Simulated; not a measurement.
Ideal-gas functions of `C1CSS1` at 600 K and 1 bar, from a frequency run at PBE0-D4/def2-TZVP.

Molar mass 92.19 g/mol, point group C2 (symmetry number 2), electronic degeneracy 1, moments of inertia 71.665, 94.013, 154.391 u Å². Harmonic wavenumbers (cm⁻¹, unscaled): 195, 443, 518, 695, 738, 857, 945, 1000, 1089, 1196, 1250, 1280, 1465, 1480, 3076, 3077, 3133, 3149.

Use S(trans) = R[1.5 ln M + 2.5 ln T − 1.1517]; rotational temperatures θ = 24.2544 K / I; S(rot) = R[ln(√π/σ · √(T³/θAθBθC)) + 1.5]; for each mode x = 1.438777 ν̃/T, S = R[x/(eˣ − 1) − ln(1 − e⁻ˣ)] and H = RT x/(eˣ − 1); 1 cm⁻¹ = 0.0119627 kJ/mol; R = 8.31446 J/(mol·K).

Task: By hand: the entropy, in J/(mol·K).

Result: Translation 179.8. Rotation: θ = 0.3384, 0.258, 0.1571 K, giving 109.1. Vibration, mode by mode: 14.71, 8.19, 7.03, 4.97, 4.58, 3.65, 3.09, 2.79, 2.35, 1.92, 1.74, 1.64, 1.15, 1.12, 0.04, 0.04, 0.04, 0.04, in all 59.1. Electronic 0.0. Sum 348.0 J/(mol·K).

Task: By hand: H − E and G − E in kJ/mol, counted from the electronic energy.

Result: Zero-point energy ½ × 25586 × 0.0119627 = 153.0; thermal vibration 21.6; translation, rotation and pV give 4 RT = 20.0. H − E = 194.6 kJ/mol, and G − E = 194.6 − 600 × 348.0/1000 = -14.2 kJ/mol.

Vibration gives 17 % of the entropy. The sum counts one conformer and one mirror image; others add a mixing term.

Wall times of runs on this molecule (8 atoms): PBE0-D4/def2-TZVP relaxation, 23 s; PBE0-D4/def2-TZVP vibrational analysis, 2.1 min. They ran on 2 threads of Arm Neoverse V1. The hosts were shared, so the times are rough. The program was a development build.
